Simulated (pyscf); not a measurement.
Structures and frequencies: ωB97X-D3(BJ)/def2-SVP in PySCF.

Question: Estimate by transition-state theory (the high-pressure limit) the rate constant of H₃C–C(CH₃)=CH–OH -> propyne (HC≡C–CH₃) + methanol (H₃C–OH) (singlet surface; C–C, C–O broken, C–O formed) at 1200 K, with ωB97M-D3(BJ)/def2-TZVP energies (ideal gas, 1 atm, RRHO with modes under 100 cm⁻¹ raised to 100, one conformer, R ln 2 for chiral ones without a mode under 150 cm⁻¹; no tunnelling).

Answer: The electronic barrier is 121.4 kcal/mol and the thermal terms add -4.0, so ΔG‡ = 117.4 kcal/mol. With k_BT/h = 2.50e+13 s⁻¹ and RT = 2.385 kcal/mol, k = 1.0e-08 s⁻¹. Wigner's tunnelling factor for 695i cm⁻¹ would be 1.03. A shift of 1 kcal/mol in the barrier changes k by a factor 1.5. The same reactants have a lower exit, to H₃C–C•(CH₃)–CH=O + H• (no saddle counted: cutting one bond costs +82.0 kcal/mol at ωB97M-D3(BJ)/def2-TZVP, against +121.4 kcal/mol here). H₃C–C(CH₃)=CH–OH lies 13.8 kcal/mol over its isomer H₃C–CH₂–C(CH₃)=O (electronic energy, ωB97M-D3(BJ)/def2-TZVP). One saddle was located; it need not be the lowest between these sides.
